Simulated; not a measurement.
Cubic perovskite SrTiO3 (cubic form, which distorts at low temperature), treated with Hartree–Fock (plane waves, PAW).

The input as run:

Input:
```yaml
crystal:
  lattice:
    - [3.9100153379, 0.0, 0.0]
    - [0.0, 3.9100153379, 0.0]
    - [0.0, 0.0, 3.9100153379]
  atoms:
    - { symbol: Sr, position: [0.0, 0.0, 0.0] }
    - { symbol: Ti, position: [0.5, 0.5, 0.5] }
    - { symbol: O, position: [0.5, 0.0, 0.5] }
    - { symbol: O, position: [0.0, 0.5, 0.5] }
    - { symbol: O, position: [0.5, 0.5, 0.0] }
basis:
  ecutwfc: 460
  ecutrho_ratio: 4
  xc_grid: 2
kpoints:
  mp_grid: { grid: [6, 6, 6] }
hamiltonian:
  xc: hf
  dispersion: none
  pseudopotentials: { kind: paw }
scf:
  occupations: { method: fermi_dirac, width: 0.01 }
  convergence: { dr2_threshold: 0.0000000005 }
output:
  forces: true
  stress: true
  eigenvalues: true
```

From the output:

```
WARN output.stress: scf.exx.energy_threshold = 1e-6 eV is looser than the 5e-8 eV advised for a stress under a hybrid functional (1e-8 eV for each atom of the …
Crystal: 5 atoms, lattice volume = 59.777 Å³
Basis set: ecut = 460 eV, 1357 PW (Γ), exchange–correlation on 60×60×60 points (8 copies of the dense FFT grid, shifted against one another)
Bands: 25, of which v1, the nominal top of the filled ones, is band 20 counted from 1 (19 counted from 0)
Symmetry: 48 space group operations
Space group: Pm-3m (ITA 221), of the structure as read, at distance tolerance 3.9e-5 Å
k-points: 20 of 216
Functional: x = pbe(κ = 0.804, μ = 0.2195149727645171), c = none, warm-up for x = 0 pbe(κ = 0.804, μ = 0.2195149727645171) + 1 exact, c = none
SCF iter   1: F=—  HF=-7654.111202 eV  |F-HF|=—  |Δ(HF+E_count)|=         —  Δρ=1.70e-2  dr2=1.51e-1
SCF iter   2: F=—  HF=-7654.086271 eV  |F-HF|=—  |Δ(HF+E_count)|=   2.49e-2  Δρ=4.22e-3  dr2=1.39e-2
  ...
Crystal: 5 atoms, lattice volume = 59.777 Å³
Initial density: handed on by an earlier stage of this run
Functional: x = 0 pbe(κ = 0.804, μ = 0.2195149727645171) + 1 exact, c = none
Crystal: 5 atoms, lattice volume = 59.777 Å³
Crystal: 5 atoms, lattice volume = 59.777 Å³
Crystal: 5 atoms, lattice volume = 59.777 Å³
SCF iter   4: F=—  HF=-7665.058396 eV  |F-HF|=—  |Δ(HF+E_count)|=  9.55e-11  Δρ=1.63e-6  dr2=9.61e-10
SCF iter   5: F=-7665.058396 eV  HF=-7665.058396 eV  |F-HF|=2.60e-10  |Δ(HF+E_count)|=  2.02e-10  Δρ=7.66e-7  dr2=3.13e-10
SCF 5 converged in 5 iterations: F = -7665.058396 eV  dr2 = 3.13e-10
Free energy (F): -7665.058396 eV
Internal energy: -7665.058396 eV  (E = F + TS)
E sigma→0 (E₀):  -7665.058396 eV
Fermi energy:    11.340244 eV
--- Forces (eV/Å), atoms counted from 1 ---
  atom   1  Sr    -0.00000000     0.00000000     0.00000000
  atom   2  Ti     0.00000000    -0.00000000     0.00000000
  atom   3  O      0.00000000    -0.00000000     0.00000000
  atom   4  O      0.00000000    -0.00000000     0.00000000
  atom   5  O      0.00000000    -0.00000000     0.00000000
--- Stress (GPa, compression-positive) ---
       -0.154003       0.000000       0.000000
        0.000000      -0.154003       0.000000
        0.000000       0.000000      -0.154003
  P = ⅓ Tr σ = -0.1540 GPa (-1.540 kbar)
```

The cell is one volume of an energy–volume scan, run as a single point. Its small pressure puts it close to the minimum.

The PAW data were made under PBE.

Note: the forces vanish by the cubic symmetry, so the cell can be a saddle point above a distorted one.

The program is a first-principles code.
